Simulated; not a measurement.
Input:

Input:
```yaml
crystal:
  periodic: [false, false, false]
  atoms:
    - {symbol: C, position_ang: [0.00913574, 0.00173503, -1.20562697]}
    - {symbol: C, position_ang: [-0.00077797, -0.00014775, 0.10266711]}
    - {symbol: H, position_ang: [0.02818759, 0.94008178, -1.73766571]}
    - {symbol: H, position_ang: [-0.00183081, -0.93507619, -1.74059173]}
    - {symbol: O, position_ang: [-0.00956292, -0.00181616, 1.26200208]}
basis:
  gaussian:
    orbitals: def2-TZVP
hamiltonian:
  xc: {name: PBE}
relax: {f_tol: 0.003, max_steps: 100}
```

Which total energy does the run end on?

-152.49018 Eh (PBE/def2-TZVP). The basis has 105 functions.
